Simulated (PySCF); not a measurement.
# doublet [N2H5]2+: levels of theory compared

Wanted: a comparison of 3 runs (USVWN5/STO-3G, NEVPT2(3,3)/STO-3G, UCCSD(T)/STO-3G) of doublet [N2H5]2+. Input form: a Python script.

Program for the calculation: PySCF 2.14.0.

2 further runs of the same task are left out: 2 set aside as unsound or not needed.

## 1. The structure to begin with

The species is [N2H5]2+ (7 atoms), meant as a doublet with charge +2. SMILES of the parent species: `N[NH3+]`. The coordinates come from a GFN2-xTB relaxation. That shape belongs to the parent species and isn't relaxed for this state.

Bond lengths: N1–N2 1.428 Å, N1–H3 1.016 Å, N1–H4 1.016 Å, N2–H5 1.036 Å, N2–H6 1.036 Å, N2–H7 1.042 Å. Angles: N1–N2–H5 108.0°, N1–N2–H6 108.0°, N1–N2–H7 116.6°, N2–N1–H3 112.3°, N2–N1–H4 112.3°, H5–N2–H6 106.9°, H5–N2–H7 108.4°, H6–N2–H7 108.4°, H3–N1–H4 109.8°.

## 2. A single-point energy at USVWN5/STO-3G (run 1)

run.py

```python
from pyscf import gto, dft

mol = gto.M(
    atom=[
    ('N', (-0.438190, -0.751510, 0.037660)),
    ('N', (0.122150, 0.559720, -0.036280)),
    ('H', (-0.219510, -1.215240, 0.914850)),
    ('H', (-0.152390, -1.337080, -0.741980)),
    ('H', (-0.205920, 0.998530, -0.915880)),
    ('H', (-0.267800, 1.119300, 0.743960)),
    ('H', (1.161650, 0.626280, -0.002340)),
],
    basis='sto-3g',
    spin=1,
    max_memory=1860,
    verbose=3,
    charge=2,
)

calc0 = dft.UKS(mol, xc='svwn')
calc0.conv_tol = 1e-10
calc0.grids.level = 5
calc0.kernel()
if not calc0.converged:
    calc0 = calc0.newton().run(calc0.mo_coeff, calc0.mo_occ)

e_tot = calc0.e_tot
print(f'total energy: {e_tot:.8f} hartree')
```

Started as:

```console
$ OMP_NUM_THREADS=1 python run.py
```

Log:

```text
converged SCF energy = -109.243408894242  <S^2> = 0.75199435  2S+1 = 2.0019934
total energy: -109.24340889 hartree
```

It took 2.7 s on 1 thread of Arm Neoverse V1, shared host; peak memory 0.14 GiB.

## 3. A single-point energy at NEVPT2(3,3)/STO-3G (run 2)

job.py

```python
import numpy
from pyscf import gto, scf, mp, mcscf, mrpt

molecule = gto.M(
    atom='''
N     -0.828059    -1.420148     0.071167
N      0.230830     1.057718    -0.068559
H     -0.414814    -2.296471     1.728816
H     -0.287975    -2.526715    -1.402139
H     -0.389132     1.886948    -1.730762
H     -0.506069     2.115170     1.405881
H      2.195200     1.183498    -0.004422
''',
    max_memory=1860,
    basis='sto-3g',
    charge=2,
    unit='bohr',
    verbose=4,
    spin=1,
)

myscf = molecule.ROHF()
myscf.conv_tol = 1e-10
myscf.kernel()
if not myscf.converged:
    myscf = myscf.newton().run(myscf.mo_coeff, myscf.mo_occ)

pt = mp.MP2(scf.addons.convert_to_uhf(myscf)).run()
noons, natorbs = mcscf.addons.make_natural_orbitals(pt)
print('natural occupations', numpy.round(noons[:40], 4))
cas = mcscf.CASSCF(myscf, 3, 3)
cas.fix_spin_(ss=0.75)
cas.natorb = True
cas.kernel(natorbs)
e_pt2 = mrpt.NEVPT(cas).kernel()
etot = cas.e_tot + e_pt2
print('Final energy', etot)
```

Started as:

```console
$ OMP_NUM_THREADS=1 python job.py
```

Log:

```text
PySCF version 2.14.0

[... 59 lines left out ...]
converged SCF energy = -109.598433036102
[... 32 lines left out ...]
sorting_mo_energy = False
[... 22 lines left out ...]
1-step CASSCF converged in   4 macro ( 34 JK  10 micro) steps
[... 2 lines left out ...]
Natural orbital (expansion on meta-Lowdin AOs) in CAS space
[... 11 lines left out ...]
CASSCF energy = -109.619984397112
[... 2 lines left out ...]
******** <class 'pyscf.mrpt.nevpt2.NEVPT'> ********
NEVPT2 (2e+1e, 3o), ncore = 7, nvir = 5
root = 0
Natural occ [1.97267708 0.99995494 0.02736798]
Natural orbital (expansion on meta-Lowdin AOs) in CAS space
               #1        #2        #3
0 N 1s           0.00326  -0.00053   0.00378
0 N 2s           0.25177  -0.28841  -0.29845
0 N 2px          0.15481   0.91795  -0.26554
[... 11 lines of this table left out ...]
6 H 1s          -0.06232  -0.12266  -0.03058
<CAS-nat-orb|mo-hf>  8      3        0.42027821
<CAS-nat-orb|mo-hf>  8      6       -0.62365721
<CAS-nat-orb|mo-hf>  8      7       -0.65439122
<CAS-nat-orb|mo-hf>  9      9        0.99997601
<CAS-nat-orb|mo-hf>  10     10       0.96994762
Sr    (-1)',   E = -0.00019429403991
Si    (+1)',   E = -0.00166803791786
Sijrs (0)  ,   E = -0.05401704546355
Sijr  (+1) ,   E = -0.00403185493365
Srsi  (-1) ,   E = -0.00403256403127
Srs   (-2) ,   E = -0.00043955833481
Sij   (+2) ,   E = -0.00150294175022
Sir   (0)' ,   E = -0.01702550843845
Nevpt2 Energy = -0.082911804909707
Final energy -109.70289620202128
```

It took 0.95 s on 1 thread of Arm Neoverse V1, shared host; peak memory 0.12 GiB.

## 4. A single-point energy at UCCSD(T)/STO-3G (run 3)

job.py

```python
from pyscf import gto, cc

system = gto.M(
    atom='''
N     -0.828059    -1.420148     0.071167
N      0.230830     1.057718    -0.068559
H     -0.414814    -2.296471     1.728816
H     -0.287975    -2.526715    -1.402139
H     -0.389132     1.886948    -1.730762
H     -0.506069     2.115170     1.405881
H      2.195200     1.183498    -0.004422
''',
    spin=1,
    unit='bohr',
    verbose=3,
    charge=2,
    max_memory=1860,
    basis='sto-3g',
)

hf = system.UHF()
hf.conv_tol = 1e-10
hf.kernel()
if not hf.converged:
    hf = hf.newton().run(hf.mo_coeff, hf.mo_occ)

mycc = cc.CCSD(hf, frozen=2)
mycc.kernel()
e_t = mycc.ccsd_t()
energy = mycc.e_tot + e_t
print('E = %.10f Eh' % energy)
```

Started as:

```console
$ OMP_NUM_THREADS=1 python job.py
```

Log:

```text
converged SCF energy = -109.600775744514  <S^2> = 0.75958556  2S+1 = 2.0095627
E(UCCSD) = -109.7289008584994  E_corr = -0.1281251139852683
UCCSD(T) correction = -0.00084066907499584
E = -109.7297415276 Eh
```

Wall time 0.93 s (1 thread of Arm Neoverse V1, shared host); peak memory 0.12 GiB.

## 5. The series

| run | level | integration grid | active selection | energy (Eh) | HOMO energy (eV) | LUMO energy (eV) | ⟨S²⟩ | wall time |
| --- | --- | --- | --- | --- | --- | --- | --- | --- |
| 1 | USVWN5/STO-3G | 5 | – | -109.243409 | -24.92 | -22.25 | 0.752 | 2.7 s |
| 2 | NEVPT2(3,3)/STO-3G | – | mp2 natural orbitals | -109.702896 | – | – | – | 0.95 s |
| 3 | UCCSD(T)/STO-3G | – | – | -109.729742 | -32.27 | -12.84 | 0.760 | 0.93 s |

## 6. Summary of results

| quantity | value |
| --- | --- |
| run 3: total energy | -109.72974 Eh |
| run 3: HOMO energy (Hartree–Fock orbitals) (highest over α and β) | -32.27 eV |
| run 3: LUMO energy (Hartree–Fock orbitals) (lowest over α and β) | -12.84 eV |
| run 3: correlation energy (2 core orbitals frozen) | -129.0 mEh |
| run 3: (T) correction | -0.84 mEh |
| run 3: ⟨S²⟩ of the reference determinant | 0.760 |
| run 3: T1 diagnostic | 0.008 |

**Reading.** In runs 1, 2, 3 the basis is minimal, so the values are rough. All runs together took 4.6 s, the longest 2.7 s.
